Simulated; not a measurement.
**Cu₃Rh: from a trial structure to a relaxed crystal**

Method: DFT PBE, scalar-relativistic, plane waves, PAW. Cutoff 420 eV, Γ-centred k mesh, Gaussian smearing, no spin polarisation in the final step.

The start puts Cu₃Rh on the A15 structure type (Pm-3n, No. 223), with Rh in place of Si, Cu in place of Cr, at a guessed volume.

```
CELL_PARAMETERS angstrom
4.62760 0.00000 0.00000
0.00000 4.62760 0.00000
0.00000 0.00000 4.62760
ATOMIC_POSITIONS crystal
Cu 0.00000 0.50000 0.25000
Cu 0.00000 0.50000 0.75000
Cu 0.25000 0.00000 0.50000
Cu 0.75000 0.00000 0.50000
Cu 0.50000 0.75000 0.00000
Cu 0.50000 0.25000 0.00000
Rh 0.00000 0.00000 0.00000
Rh 0.50000 0.50000 0.50000
```

Cell and atoms relax at zero pressure; the relaxation can't lower the symmetry of the start. After a coarse first stage the cell is made exact in the group found at 0.06 Å.

Energies over the elements count from the elements' standard structures at the same level, with no empirical corrections.

(1) Describe the relaxed structure.

(2) What are its volume, energy, density and gap?

Results:

(1) It keeps Pm-3n (No. 223). The result has the A15 structure. Conventional cell: a = 4.690 Å. Around Cu lie 2 Cu at 2.35 Å, 4 Rh at 2.62 Å and 8 Cu at 2.87 Å; Rh has 12 Cu at 2.62 Å.

```xyz
8
Lattice="4.6904 0.0000 0.0000 0.0000 4.6904 0.0000 0.0000 0.0000 4.6904" Properties=species:S:1:pos:R:3 pbc="T T T"
Cu    0.0000    2.3452    1.1726
Cu    0.0000    2.3452    3.5178
Cu    1.1726    0.0000    2.3452
Cu    3.5178    0.0000    2.3452
Cu    2.3452    3.5178    0.0000
Cu    2.3452    1.1726    0.0000
Rh    0.0000    0.0000    0.0000
Rh    2.3452    2.3452    2.3452
```

(2) The volume per atom is 12.90 Å³. The density is 9.45 g/cm³. The energy over the elements is 0.14 eV/atom and the gap on the 8×8×8 mesh is 0 eV (a metal).

The final run used a 8×8×8 mesh on its 8-atom cell and 0.10 eV smearing. The k mesh leaves about 4 meV/atom of noise in metals. A structure relaxed within its symmetry needn't be a true minimum. The steps took about 50 core-seconds in all.

Cost: 3 runs of about 0.88 core-minutes in all, on Intel Xeon 6975P-C (Granite Rapids) (shared hosts).